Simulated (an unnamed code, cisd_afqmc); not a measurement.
System: SiF4, charge 0, singlet. SiF4 (tetrafluorosilane, SMILES F[Si](F)(F)F).
B3LYP-D3(BJ)/def2-TZVP minimum from the unnamed code:
```
Si
F 1 1.5673
F 1 1.5673 2 109.47
F 1 1.5673 2 109.47 3 -120.00
F 1 1.5673 2 109.47 4 -120.00
```
Charge 0, spin multiplicity 1.

Atomisation energy term by term, kcal/mol (programs: unnamed code, cisd_afqmc). Radicals and triplets start from unrestricted determinants; spin-orbit coupling is neglected. Cores are frozen in correlated methods. Rows without X2C or -DK are non-relativistic. AFQMC is phaseless with a CISD trial state; ± is one standard error, without the phaseless bias. Outlying blocks are dropped, and bars are widened where a walk drifts. Over all cases where full CI ran beside it in this data, AFQMC minus full CI had a median of +0.1 mEh and passed +0.4 mEh in a tenth of the cases. CBS(X,Y): correlation extrapolated as X^-3, Hartree-Fock from the larger set (Q,5: extrapolated as (X+1)exp(-9√X)). A bracket is a step between two methods taken in the basis named. '+ core + X2C': CCSD(T) terms for core correlation (cc-pwCVTZ, 1s frozen past Ne) and scalar relativity (cc-pVTZ-DK).

```json
[
 {"term": "Hartree-Fock", "basis": "CBS(cc-pV(Q+d)Z,cc-pV(5+d)Z)", "kcal/mol": "432.29"},
 {"term": "CCSD correlation", "basis": "CBS(cc-pV(Q+d)Z,cc-pV(5+d)Z)", "kcal/mol": "134.66"},
 {"term": "(T)", "basis": "CBS(cc-pV(Q+d)Z,cc-pV(5+d)Z)", "kcal/mol": "10.49"},
 {"term": "CCSDT(Q) - CCSD(T)", "basis": "cc-pV(D+d)Z", "kcal/mol": "0.74"},
 {"term": "core correlation", "basis": "cc-pwCVTZ", "kcal/mol": "0.14"},
 {"term": "scalar relativity", "basis": "X2C, cc-pVTZ-DK", "kcal/mol": "-1.85"},
 {"term": "minus zero-point energy", "basis": "B3LYP-D3(BJ)/def2-TZVP, harmonic", "kcal/mol": "-7.85"},
 {"term": "sum: D0", "basis": "", "kcal/mol": "568.6"}
]
```

The step beyond CCSD(T) by other levels: AFQMC/CISD in cc-pV(T+d)Z 0.41 ± 0.27 kcal/mol.
